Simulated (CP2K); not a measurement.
**[H2PO2]− (SMILES O=[PH2][O-]): MNDO**

Aim: the vertical singlet–triplet gap of [H2PO2]− at MNDO, from 2 runs. 

Program for the calculation: CP2K 2026.2.

3 further runs of the same task are left out: 3 set aside as unsound or not needed.

## (1) The structure to begin with

The species is [H2PO2]− (5 atoms), meant as a singlet with charge -1. As SMILES, `O=[PH2][O-]`. Geometry: relaxed at GFN2-xTB.

Bond lengths: O1–P2 1.478 Å, P2–O3 1.478 Å, P2–H4 1.412 Å, P2–H5 1.412 Å. Angles: O1–P2–O3 118.5°, O1–P2–H4 110.1°, O1–P2–H5 110.1°, O3–P2–H4 110.1°, O3–P2–H5 110.1°, H4–P2–H5 95.5°.

## (2) Energy and forces at MNDO

Input file molecule.inp:

```
&GLOBAL
    PROJECT molecule
    RUN_TYPE ENERGY_FORCE
    PRINT_LEVEL MEDIUM
&END GLOBAL
&FORCE_EVAL
    METHOD QUICKSTEP
    &DFT
        CHARGE -1
        &QS
            METHOD MNDO
            EPS_DEFAULT 1.0E-10
            &SE
                &COULOMB
                    CUTOFF [angstrom] 50
                    RC_RANGE [angstrom] 0
                &END COULOMB
                &EXCHANGE
                    CUTOFF [angstrom] 50
                    RC_RANGE [angstrom] 0
                &END EXCHANGE
            &END SE
        &END QS
        &POISSON
            PERIODIC NONE
            POISSON_SOLVER ANALYTIC
        &END POISSON
        &SCF
            SCF_GUESS ATOMIC
            EPS_SCF 1.0E-07
            MAX_SCF 30
            &OT
                MINIMIZER DIIS
                PRECONDITIONER FULL_SINGLE_INVERSE
            &END OT
            &OUTER_SCF
                EPS_SCF 1.0E-07
                MAX_SCF 5
            &END OUTER_SCF
        &END SCF
        &PRINT
            &MOMENTS
                PERIODIC F
                REFERENCE COM
                MAX_MOMENT 1
            &END MOMENTS
            &MO_CUBES
                NLUMO 5
                NHOMO -1
                WRITE_CUBE F
            &END MO_CUBES
            &HIRSHFELD OFF
            &END HIRSHFELD
        &END PRINT
    &END DFT
    &SUBSYS
        &CELL
            ABC 10.1 10.1 10.2
            PERIODIC NONE
        &END CELL
        &COORD
            O     -0.569750     0.418060     1.344900
            P      0.023990    -0.029410     0.067110
            O      1.087130    -1.056140     0.105400
            H     -0.993470    -0.417790    -0.831230
            H      0.452100     1.085290    -0.686190
        &END COORD
        &TOPOLOGY
            &CENTER_COORDINATES
            &END CENTER_COORDINATES
        &END TOPOLOGY
    &END SUBSYS
    &PRINT
        &FORCES ON
        &END FORCES
    &END PRINT
&END FORCE_EVAL
```

On the command line:

```sh
OMP_NUM_THREADS=1 cp2k.psmp -i molecule.inp > molecule.out 2>&1
```

Log:

```text
CP2K| version string:                                       CP2K version 2026.2
[...]
 GLOBAL| Method name                                                        CP2K
[...]
 GLOBAL| Run type                                                   ENERGY_FORCE
[...]
                             - Atoms:                                          5
[...]
                             - Spherical basis functions:                     14
[...]
 Number of electrons:                                                         20
[...]
     1 OT DIIS     0.80E-01    0.0     0.37998411       -28.4059388213 -2.84E+01
[...]
    12 OT DIIS     0.80E-01    0.0     0.00000006       -30.4496850710 -5.79E-13
  *** SCF run converged in    12 steps ***
  Core-core repulsion energy [eV]:                            903.03527624192213
  Core Hamiltonian energy [eV]:                             -1401.47013510303350
  Two-electron integral energy [eV]:                         -660.28641983175180
  Electronic energy [eV]:                                   -1731.61334501890951
  Total energy [eV]:                                         -828.57806877698727
  Atomic reference energy [eV]:                               825.47070681740888
  Heat of formation [kcal/mol]:                               -71.65747477729114
[...]
 SE_DIPOLE| Moment [Debye]          0.56261632      -0.69556835       1.57807237
 SE_DIPOLE| Derivative [a.u.]       0.00000000       0.00000000       0.00000000
 *** WARNING in qs_scf_post_se.F:140 :: Printing of MO cube files not ***
 *** implemented for Semi-Empirical method.                           ***
 ENERGY| Total FORCE_EVAL ( QS ) energy [hartree]            -30.449685070954295
 FORCES| Atomic forces [hartree/bohr]
 FORCES|   Atom     x               y               z               |f|
 FORCES|      1 -1.98113194E-02  1.52689016E-02  3.93791284E-02   4.66512967E-02
 FORCES|      2 -1.53841914E-02  1.89717692E-02 -4.34389323E-02   4.98351504E-02
 FORCES|      3  3.35339307E-02 -3.21712055E-02 -6.23647526E-04   4.64747233E-02
 FORCES|      4  4.25247333E-03  2.54622431E-03  2.67030626E-03   5.63003758E-03
 FORCES|      5 -2.59089321E-03 -4.61568964E-03  2.01314524E-03   5.66304443E-03
 FORCES| Sum    -7.49400542E-16 -1.11022302E-16  3.88578059E-16
 FORCES| Total atomic force                                       8.51422358E-16
[...]
```

Wall time 0.55 s (1 thread of Arm Neoverse V1, shared host).

## (3) The triplet, same level

Input file run.inp:

```
&GLOBAL
 PROJECT_NAME run
 RUN_TYPE ENERGY_FORCE
 PRINT_LEVEL MEDIUM
&END GLOBAL

&FORCE_EVAL
 METHOD QUICKSTEP
 &DFT
  CHARGE -1
  MULTIPLICITY 3
  UNRESTRICTED_KOHN_SHAM T
  &QS
   METHOD MNDO
   EPS_DEFAULT 1.0E-10
   &SE
    &COULOMB
     CUTOFF [angstrom] 50
     RC_RANGE [angstrom] 0
    &END COULOMB
    &EXCHANGE
     CUTOFF [angstrom] 50
     RC_RANGE [angstrom] 0
    &END EXCHANGE
   &END SE
  &END QS
  &POISSON
   PERIODIC NONE
   POISSON_SOLVER ANALYTIC
  &END POISSON
  &SCF
   SCF_GUESS ATOMIC
   EPS_SCF 1.0E-07
   MAX_SCF 50
   &OT ON
    MINIMIZER CG
    PRECONDITIONER FULL_ALL
   &END OT
   &OUTER_SCF
    EPS_SCF 1.0E-07
    MAX_SCF 5
   &END OUTER_SCF
  &END SCF
  &PRINT
   &MOMENTS
    PERIODIC F
    REFERENCE COM
    MAX_MOMENT 1
   &END MOMENTS
   &MO_CUBES
    NLUMO 1
    NHOMO -1
    WRITE_CUBE F
   &END MO_CUBES
   &HIRSHFELD OFF
   &END HIRSHFELD
  &END PRINT
 &END DFT
 &SUBSYS
  &CELL
   ABC [angstrom] 10.1 10.1 10.2
   PERIODIC NONE
  &END CELL
  &COORD
   O     -0.569750     0.418060     1.344900
   P      0.023990    -0.029410     0.067110
   O      1.087130    -1.056140     0.105400
   H     -0.993470    -0.417790    -0.831230
   H      0.452100     1.085290    -0.686190
  &END COORD
  &TOPOLOGY
   &CENTER_COORDINATES
   &END CENTER_COORDINATES
  &END TOPOLOGY
 &END SUBSYS
 &PRINT
  &FORCES ON
  &END FORCES
 &END PRINT
&END FORCE_EVAL
```

On the command line:

```sh
OMP_NUM_THREADS=1 cp2k.psmp -i run.inp -o run.out
```

Log:

```text
CP2K| version string:                                       CP2K version 2026.2
[...]
 GLOBAL| Method name                                                        CP2K
[...]
 GLOBAL| Run type                                                   ENERGY_FORCE
[...]
                             - Atoms:                                          5
[...]
                             - Spherical basis functions:                     14
[...]
 Number of electrons:                                                         11
[...]
     1 OT CG       0.15E+00    0.0     0.17820839       -28.2403119967 -2.82E+01
[...]
    27 OT CG       0.77E+00    0.0     0.00000006       -30.3746461175 -3.65E-12
  *** SCF run converged in    27 steps ***
  Core-core repulsion energy [eV]:                            903.03527624192213
  Core Hamiltonian energy [eV]:                             -1391.00195721238083
  Two-electron integral energy [eV]:                         -677.13894807913380
  Electronic energy [eV]:                                   -1729.57143125194784
  Total energy [eV]:                                         -826.53615501002582
  Atomic reference energy [eV]:                               825.47070681740888
  Heat of formation [kcal/mol]:                               -24.56982095491587
[...]
 SE_DIPOLE| Moment [Debye]          1.34560396      -1.18481400      -1.13359987
 SE_DIPOLE| Derivative [a.u.]       0.00000000       0.00000000       0.00000000
 *** WARNING in qs_scf_post_se.F:140 :: Printing of MO cube files not ***
 *** implemented for Semi-Empirical method.                           ***
 ENERGY| Total FORCE_EVAL ( QS ) energy [hartree]            -30.374646117488407
 FORCES| Atomic forces [hartree/bohr]
 FORCES|   Atom     x               y               z               |f|
 FORCES|      1 -4.23656351E-02  2.93644065E-02  1.17611805E-01   1.28412041E-01
 FORCES|      2  2.05571763E-02 -7.88727325E-03 -1.23117265E-01   1.25070650E-01
 FORCES|      3  3.12051763E-02 -3.18909439E-02  1.93615256E-02   4.86380921E-02
 FORCES|      4 -1.90196320E-02 -9.68336318E-03 -8.35407212E-03   2.29195211E-02
 FORCES|      5  9.62291447E-03  2.00971738E-02 -5.50199415E-03   2.29514448E-02
 FORCES| Sum     8.32667268E-17 -6.93889390E-16 -3.88578059E-16
 FORCES| Total atomic force                                       7.99630378E-16
[...]
```

Wall time 1.8 s (1 thread of Arm Neoverse V1, shared host).

## (4) What came out

Level: MNDO.

| quantity | value |
| --- | --- |
| singlet: total energy | -30.44969 Eh |
| singlet: heat of formation at this unrelaxed shape | -71.7 kcal/mol |
| singlet: largest force on an atom | 2.563 eV/Å |
| triplet: total energy | -30.37465 Eh |
| triplet: heat of formation at this unrelaxed shape | -24.6 kcal/mol |
| triplet: largest force on an atom | 6.603 eV/Å |
| vertical energy of the triplet above the singlet | 2.042 eV |

What this shows: At this shape the triplet lies 2.04 eV (197 kJ/mol) above the singlet. The largest force (singlet) is 2.56 eV/Å: the shape isn't a stationary point for this species at this level.
